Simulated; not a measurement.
## A basis-limit estimate, worked out

An elementary step of CH$_{2}$ClF$_{2}$, doublet (CHClF₂ ([F][CH]([F])[Cl]) + H → CHF₂ ([F][CH][F]) + HCl; bonds formed: Cl1–H5; bonds broken: Cl1–C2). “Start” is the structure reached by relaxing down from the saddle towards the reactants; PBE0-D4/def2-TZVP structures. The saddle:

Cl1  (-0.671, 0.884, -0.407)
C2  (0.344, -0.592, 0.236)
F3  (1.403, -0.746, -0.542)
F4  (0.737, -0.327, 1.472)
H5  (-1.498, 2.240, -0.958)
H6  (-0.316, -1.459, 0.198)
(Å)

Computed with an electronic-structure code (basis: def2-TZVPP and def2-QZVPP); correlated methods freeze the cores; orbitals are unrestricted.

Energies in eV:

| quantity | saddle | start |
| --- | --- | --- |
| Hartree–Fock, triple zeta (X = 3) | -18977.32234 | -18978.23773 |
| Hartree–Fock, quadruple zeta (X = 4) | -18977.96905 | -18978.87139 |
| MP2 correlation, X = 3 | -23.36391 | -23.13427 |
| MP2 correlation, X = 4 | -25.53822 | -25.29241 |
| CCSD(T) correlation, X = 3 | -24.95811 | -24.53864 |

(1) Work out the barrier at the basis limit: extrapolate Hartree–Fock as E(X) = E∞ + A exp(−7.88 √X) and the MP2 correlation as E(X) = E∞ + B X^−2.97 (the exponents that Neese and Valeev fitted for def2-TZVPP and QZVPP), then add CCSD(T) − MP2 in triple zeta.

T1 diagnostic: at most 0.017. ⟨S²⟩ of the unrestricted Hartree–Fock references: 0.75 to 0.82 (a pure state has 0.75). The unrestricted reference is spin-contaminated, which hurts MP2 most.

Answers

(1) Each step is linear, so take the differences first (saddle − start): Hartree–Fock 0.91539 (X = 3) and 0.90234 (X = 4); MP2 correlation -0.22964 and -0.24581; CCSD(T) correlation -0.41947.
Two points give E∞ = E(4) + w [E(4) − E(3)], with w = 1/(exp(7.88 (2 − √3)) − 1) = 0.1377 for Hartree–Fock and w = 1/((4/3)^2.97 − 1) = 0.7407 for the correlation.
Hartree–Fock: 0.90234 + 0.1377 × (-0.01305) = 0.9005 eV.
MP2 correlation: -0.24581 + 0.7407 × (-0.01617) = -0.2578 eV.
CCSD(T) − MP2: -0.41947 − (-0.22964) = -0.1898 eV.
Sum: 0.9005 + (-0.2578) + (-0.1898) = 0.4529 eV, or 10.44 kcal/mol. Plain CCSD(T) in triple zeta gives 0.4959 eV, so the larger basis shifts the result by -0.0430 eV.

Labels in which every atom is bracketed show which atoms are joined, not bond orders.

For scale, one of the runs: CCSD(T)/def2-TZVPP, 163 basis functions, launched by `dft run in.yaml --threads 4 --pin off --events-out ev --progress --plain --max-ram 9574MiB`. Hardware: 4 CPU threads of a Oxide Virtual Turin-like, shared host. Wall time 60 s; peak host memory 3.5 GiB.
